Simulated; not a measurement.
in.yaml

```yaml
crystal:
  periodic: [false, false, false]
  atoms:
    - {symbol: Mg, position_ang: [-0.052950, 0.000000, 0.000000]}
    - {symbol: H, position_ang: [0.638410, 0.000000, -0.651505]}
    - {symbol: H, position_ang: [0.638410, 0.000000, 0.651505]}
basis:
  gaussian: {orbitals: cc-pVTZ-DK}
total_charge: 1
magnetization: {spin_polarized: false, initial_magnetization: 1}
correlation: {method: bccd, electrons: outside_noble_gas, diis_vectors: 4}
```

```sh
$ dft run in.yaml --threads 1 --pin off --events-out ev --progress --plain --max-ram 2393MiB
```

How does this run end?

Converged. The input was made wrong on purpose (coordinates in the wrong unit), so the run isn't a sound calculation of what was asked.
```
347 factors; integrals over basis functions are off by at most 4.6e-4 eV
mean field evaluation 1: about -5444.9017 eV, gradient 1.1e1 eV
mean field evaluation 2: about -5444.9256 eV, gradient 1.1e1 eV
mean field evaluation 4: about -5445.2124 eV, gradient 4.6e-1 eV
mean field evaluation 8: about -5445.2132 eV, gradient 5.0e-4 eV
mean field evaluation 16: about -5442.9069 eV, gradient 1.1e1 eV
mean field -5445.21321680 eV, -200.1078948195 hartree, gradient 4.6e-6 eV, S^2 0.750000; 2 other end points of the search recorded, 0 dependent functions left out
mean field evaluation 32: about -5445.4636 eV, gradient 3.8e-3 eV
5 core orbitals not correlated: weight in the atoms' cores, before any rotation towards them, 0.998 or more for the frozen orbitals, at most 0.001 for the correlated occupied ones
reference -5445.21321680 eV, -200.1078948195 hartree; 2, 1 occupied and 55, 56 virtual orbitals, 347 factors
second order -1.11972416 eV of doubles, -0.13073944 eV of singles
cycle   1  -1.49794786 eV  change   -2.4e-1 eV  update   4.2e-2
cycle   2  -1.60169054 eV  change   -1.0e-1 eV  update   1.7e-2
cycle   3  -1.60840263 eV  change   -6.7e-3 eV  update   4.9e-3
cycle   4  -1.61096152 eV  change   -2.6e-3 eV  update   1.9e-3
cycle   5  -1.61139005 eV  change   -4.3e-4 eV  update   8.6e-4
cycle   6  -1.61163135 eV  change   -2.4e-4 eV  update   3.8e-4
cycle   7  -1.61169628 eV  change   -6.5e-5 eV  update   1.4e-4
cycle   8  -1.61165373 eV  change    4.3e-5 eV  update   3.1e-5
cycle   9  -1.61162027 eV  change    3.3e-5 eV  update   1.2e-5
cycle  10  -1.61161304 eV  change    7.2e-6 eV  update   3.9e-6
cycle  11  -1.61161150 eV  change    1.5e-6 eV  update   1.7e-6
Total energy: -5446.82482830 eV, -200.1671204497 hartree
Relativity: scalar
```

The BCCD/cc-pVTZ-DK run behind this (3 atoms in its input) needed 1.1 s of wall time on one thread of Arm Neoverse V1. The host was shared, so the time is rough. The program was a development build.
